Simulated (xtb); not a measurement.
# GFN0-xTB run of C2H2FN (SMILES FC1C=N1)

What is the vertical singlet–triplet gap of C2H2FN at GFN0-xTB? 

The calculation is run with xtb 6.7.1 later snapshot.

16 further runs of the same task are left out: 16 set aside as unsound or not needed.

## (1) Starting point

C2H2FN: 6 atoms, total charge 0, spin state singlet. SMILES: `FC1C=N1`. Geometry: relaxed at GFN2-xTB.

Bond lengths: F1–C2 1.365 Å, C2–C3 1.441 Å, C2–N4 1.469 Å, C3–N4 1.260 Å, C2–H5 1.081 Å, C3–H6 1.062 Å. Angles: F1–C2–C3 118.8°, F1–C2–N4 117.4°, C3–C2–N4 51.3°, C2–C3–N4 65.5°, C2–N4–C3 63.2°, F1–C2–H5 110.6°, C3–C2–H5 125.3°, N4–C2–H5 121.4°, C2–C3–H6 149.6°, N4–C3–H6 144.8°.

## (2) Energy and gradient at GFN0-xTB

The input, input.xyz:

```xyz
6

F     -1.55815    -0.03495    -0.62584
C     -0.20517     0.11325    -0.52538
C      0.42031    -0.06879     0.75982
N      0.56624    -1.03585    -0.03436
H      0.16889     0.74456    -1.31917
H      0.60788     0.28178     1.74493
```

Command:

```bash
$ xtb input.xyz --gfn 0 --json -c 0 --uhf 0 --grad | tee input.out
```

Log, cut to the lines that bear on the results:

```text
* xtb version 6.7.1
[...]
          :  # basis functions                  20          :
[...]
          :  # electrons                        22          :
[...]
 Zeroth order Hamiltonian       ...        0 min,  0.000 sec ( 19.041%)
[...]
         ::                     SUMMARY                     ::
         :::::::::::::::::::::::::::::::::::::::::::::::::::::
         :: total energy             -12.069171623622 Eh    ::
         :: gradient norm              0.039206927717 Eh/a0 ::
         :: HOMO-LUMO gap              3.461666251250 eV    ::
         ::.................................................::
         :: H0 energy                -12.104624344375 Eh    ::
         :: repulsion energy           0.130719643383 Eh    ::
         :: electrostat energy        -0.058184354496 Eh    ::
         :: -> Gsolv                   0.000000000000 Eh    ::
         ::    -> Gsasa                0.000000000000 Eh    ::
         ::    -> Gshift               0.000000000000 Eh    ::
         :: dispersion energy         -0.000957311795 Eh    ::
         :: short-range corr.         -0.036125256338 Eh    ::
         :: add. restraining           0.000000000000 Eh    ::
         :: total charge              -0.000000000000 e     ::
         :::::::::::::::::::::::::::::::::::::::::::::::::::::
[...]
        11        2.0000           -0.4131020             -11.2411 (HOMO)
        12                         -0.2858881              -7.7794 (LUMO)
[...]
     #   Z          covCN         q      C6AA      α(0)
     1   9          0.784    -0.230    11.598     3.923
     2   6          3.594     0.489    15.960     5.841
     3   6          2.817     0.107    27.036     8.492
     4   7          1.817    -0.520    34.756     8.767
     5   1          0.926     0.029     2.597     2.520
     6   1          0.927     0.124     1.583     1.967
[...]
     #   Z sym  total        # sym  WBO       # sym  WBO       # sym  WBO
 ---------------------------------------------------------------------------
     1   9      1.006 --     2      0.892
     2   6      3.775 --     3      0.988     5      0.964     4      0.917
                             1      0.892
     3   6      3.832 --     4      1.849     2      0.988     6      0.965
     4   7      2.853 --     3      1.849     2      0.917
     5   1      1.015 --     2      0.964
     6   1      0.993 --     3      0.965
 ---------------------------------------------------------------------------
[...]
          | TOTAL ENERGY              -12.069171623622 Eh   |
          | GRADIENT NORM               0.039206927717 Eh/α |
          | HOMO-LUMO GAP               3.461666251250 eV   |
           -------------------------------------------------
[...]
```

Standard error:

```text
normal termination of xtb
```

Wall time 0.022 s (1 thread of Arm Neoverse V1, shared host).

## (3) The triplet

The input, .CHRG:

```
0
```

The input, .UHF:

```
2
```

The input, coord:

```
$coord angs
    -1.5581500    -0.0349500    -0.6258400  F
    -0.2051700     0.1132500    -0.5253800  C
     0.4203100    -0.0687900     0.7598200  C
     0.5662400    -1.0358500    -0.0343600  N
     0.1688900     0.7445600    -1.3191700  H
     0.6078800     0.2817800     1.7449300  H
$end
```

Command:

```bash
$ xtb coord --grad --json --gfn 0 | tee coord.out
```

Log, cut to the lines that bear on the results:

```text
* xtb version 6.7.1
[...]
          :  # basis functions                  20          :
[...]
          :  # electrons                        22          :
[...]
 Zeroth order Hamiltonian       ...        0 min,  0.000 sec ( 20.365%)
[...]
         ::                     SUMMARY                     ::
         :::::::::::::::::::::::::::::::::::::::::::::::::::::
         :: total energy             -11.941957737656 Eh    ::
         :: gradient norm              0.205585388657 Eh/a0 ::
         :: HOMO-LUMO gap              4.317515332906 eV    ::
         ::.................................................::
         :: H0 energy                -11.977410458409 Eh    ::
         :: repulsion energy           0.130719643383 Eh    ::
         :: electrostat energy        -0.058184354496 Eh    ::
         :: -> Gsolv                   0.000000000000 Eh    ::
         ::    -> Gsasa                0.000000000000 Eh    ::
         ::    -> Gshift               0.000000000000 Eh    ::
         :: dispersion energy         -0.000957311795 Eh    ::
         :: short-range corr.         -0.036125256338 Eh    ::
         :: add. restraining           0.000000000000 Eh    ::
         :: total charge              -0.000000000000 e     ::
         :::::::::::::::::::::::::::::::::::::::::::::::::::::
[...]
        12        1.0000           -0.2858881              -7.7794 (HOMO)
        13                         -0.1272224              -3.4619 (LUMO)
[...]
     #   Z          covCN         q      C6AA      α(0)
     1   9          0.784    -0.230    11.598     3.923
     2   6          3.594     0.489    15.960     5.841
     3   6          2.817     0.107    27.036     8.492
     4   7          1.817    -0.520    34.756     8.767
     5   1          0.926     0.029     2.597     2.520
     6   1          0.927     0.124     1.583     1.967
[...]
          | TOTAL ENERGY              -11.941957737656 Eh   |
          | GRADIENT NORM               0.205585388657 Eh/α |
          | HOMO-LUMO GAP               4.317515332906 eV   |
           -------------------------------------------------
[...]
```

Standard error:

```text
normal termination of xtb
```

It took 0.022 s on 1 thread of Arm Neoverse V1, shared host.

## (4) Summary of results

At GFN0-xTB:

| quantity | value |
| --- | --- |
| singlet: total energy | -12.06917 Eh |
| singlet: dipole moment | 4.18 D |
| singlet: HOMO energy | -11.24 eV |
| singlet: LUMO energy | -7.78 eV |
| singlet: HOMO–LUMO gap | 3.46 eV |
| singlet: dispersion energy | -2.51 kJ/mol |
| singlet: largest force on an atom | 1.246 eV/Å |
| singlet: mean polarisability (D4 model) | 31.5 bohr³ |
| triplet: total energy | -11.94196 Eh |
| triplet: dipole moment | 5.95 D |
| triplet: HOMO energy (partly filled) | -7.78 eV |
| triplet: LUMO energy | -3.46 eV |
| triplet: dispersion energy | -2.51 kJ/mol |
| triplet: largest force on an atom | 7.323 eV/Å |
| triplet: mean polarisability (D4 model) | 31.5 bohr³ |
| vertical energy of the triplet above the singlet | 3.462 eV |

The method runs without spin polarisation, so open shells lack the exchange term that lowers high spin: such gaps come out too high and can have the wrong sign. The largest force (singlet) is 1.25 eV/Å: the shape isn't a stationary point for this species at this level. At this shape the triplet lies 3.46 eV (80 kcal/mol) above the singlet.
